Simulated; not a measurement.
Reaction (substitution at a C–C bond): `N#CCCO` + `OCF` → `N#CCOCF` + CH₃OH

Gas-phase electronic energies from the program, PBE0-D4/def2-TZVP geometries. CCSD(T)/CBS is the MP2 limit (def2-TZVPP, def2-QZVPP) plus CCSD(T) − MP2 in def2-TZVPP, frozen cores. This one scheme is used for every species. DFT in def2-TZVPP. B3LYP here is the variant with VWN-RPA as its local correlation; programs differ in this. One conformer a species, not always the lowest.

Question: Is it downhill or uphill in electronic energy at CCSD(T)/CBS, and by how much? (Estimate.)

Answer: Computed: Uphill: ΔE = +71.3 kJ/mol.

Question: What do these levels give: PBE0-D4, B3LYP-D4, B2PLYP, CCSD(T)/def2-TZVPP, MP2/CBS(def2), CCSD/CBS(def2)? (Estimate.)

Answer: The calculation gave: PBE0-D4 71.8, B3LYP-D4 65.4, B2PLYP 67.5, CCSD(T)/def2-TZVPP 68.9, MP2/CBS(def2) 76.6, CCSD/CBS(def2) 71.5 kJ/mol.

Largest T1 diagnostic among the species: 0.013.

In def2-TZVPP, CCSD(T) changes the Hartree–Fock value by +4.2 kJ/mol (the triples alone add −0.1 kJ/mol) and MP2 changes it by +9.5 kJ/mol.

Wall-clock times of runs on species here (6 to 10 atoms): PBE0-D4/def2-TZVPP single point (4 runs), 0.9 to 2.1 s each on 2 to 4 threads; CCSD(T)/def2-QZVPP single point, 87 s on 2 threads. The processor was Arm Neoverse V2 (where recorded). Some hosts were shared with other jobs. The program was a development build.
